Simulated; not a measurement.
in.yaml

```yaml
crystal:
  periodic: [false, false, false]
  atoms:
    - {symbol: Si, position_ang: [0.000000, 0.000000, 1.039822]}
    - {symbol: C, position_ang: [0.000000, 0.000000, -3.579178]}
    - {symbol: H, position_ang: [0.000000, 0.000000, 2.539355]}
basis:
  gaussian: {orbitals: 6-31G}
magnetization: {spin_polarized: true, initial_magnetization: 1}
hamiltonian: {pseudopotentials: {relativity: scalar}}
correlation: {method: ccsd_t, electrons: outside_noble_gas, diis_vectors: 4}
scf: {omitted_lower_state_checks: [cluster_reference]}
output: {forces: true}
```

```sh
$ dft run in.yaml --threads 1 --pin off --events-out ev --progress --plain --max-ram 2393MiB
```

Log:

```
these checks for a lower state are left out or cut short: cluster_reference
302 factors; integrals over basis functions are off by at most 2.0e-4 eV
mean field evaluation 1: about -8912.0857 eV, gradient 1.1e1 eV
mean field evaluation 2: about -8912.0997 eV, gradient 1.1e1 eV
mean field evaluation 4: about -8915.1904 eV, gradient 1.2e0 eV
mean field evaluation 8: about -8915.2337 eV, gradient 1.1e-4 eV
mean field evaluation 16: about -8915.2352 eV, gradient 2.9e-2 eV
mean field evaluation 32: about -8915.2548 eV, gradient 1.1e-3 eV
mean field evaluation 64: about -8915.2528 eV, gradient 1.0e-1 eV
mean field evaluation 96: about -8914.4209 eV, gradient 7.9e0 eV
mean field evaluation 128: about -8915.2276 eV, gradient 5.0e-1 eV
mean field evaluation 160: about -8915.2544 eV, gradient 4.3e-2 eV
...
cycle   1  -2.21291247 eV  update   6.8e-8
cycle   2  -2.21291247 eV  change   1.2e-10 eV  update   4.9e-8
cycle   3  -2.21291249 eV  change   -1.6e-8 eV  update   4.3e-8
cycle   4  -2.21291250 eV  change   -1.2e-8 eV  update   4.1e-8
cycle   5  -2.21291250 eV  change   -1.1e-9 eV  update   3.8e-8
cycle   6  -2.21291249 eV  change    1.5e-8 eV  update   3.0e-8
cycle   7  -2.21291248 eV  change    7.4e-9 eV  update   2.4e-8
cycle   8  -2.21291247 eV  change    4.3e-9 eV  update   1.9e-8
cycle   9  -2.21291248 eV  change   -5.5e-9 eV  update   1.3e-8
cycle  10  -2.21291249 eV  change   -5.5e-9 eV  update   8.6e-9
perturbative correction -0.01818257 eV, -0.0006681972 hartree
the calculation of the forces begins
Total energy: -8917.48589569 eV, -327.7115621775 hartree
Relativity: scalar
Atom 0 at     0.000000     0.000000     1.039822 Å, force     0.000000    -0.000000    -1.301099 eV/Å
Atom 1 at     0.000000     0.000000    -3.579178 Å, force    -0.000000     0.000000     0.024418 eV/Å
Atom 2 at     0.000000     0.000000     2.539355 Å, force    -0.000000     0.000000     1.276682 eV/Å
Dipole moment:    -0.000000     0.000000     0.127606 e Å
Checks for a lower state left out: cluster_reference
```

Forces (eV/Å):
```
Si   0.000  0.000 -1.301
C    0.000  0.000  0.024
H    0.000  0.000  1.277
```

Ran on 1 thread of Arm Neoverse V1, shared host: 2.1 s wall, 0.17 GiB peak host memory.
